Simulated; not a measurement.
Reactions of `CC#CC#CC`.

Program: an electronic-structure code. Geometries: PBE0-D4/def2-TZVP. ΔE: electronic, gas phase. CBS: MP2 limit from def2 TZ/QZ plus the TZ coupled-cluster correction, frozen cores. This one scheme is used for every species. Functionals use def2-TZVPP. Triplets are unrestricted, without spin–orbit coupling.

```tsv
reaction	B2PLYP (kcal/mol)	MP2/CBS(def2) (kcal/mol)
`CC#CC#CC` → `C#CC1C=C1C`	30.5	27.8
`CC#CC#CC` → `C#CC#CC` + `[CH2]` (triplet)	108.5	113.3
`CC#CC#CC` + difluoromethane → `CC#CC(F)F` + `C#CC`	11.1	11.2
`CC#CC#CC` + H₂ → `C#CC#CC` + CH₄	-10.9	-9.3
```

Give the CCSD(T)/CBS values in the same order. (Best estimate.)

The program gave: 26.2, 109.6, 8.7, -10.7 kcal/mol.

Largest T1 diagnostic: 0.013, for `C#CC#CC`.

Wall times of runs on species here: PBE0-D4/def2-TZVP vibrational analysis (8 runs), 0.15 s to 4.2 min each. They ran on 2 to 4 threads of various AMD EPYC, Arm Neoverse and Intel Xeon processors (where recorded). Some shared hosts; development build.
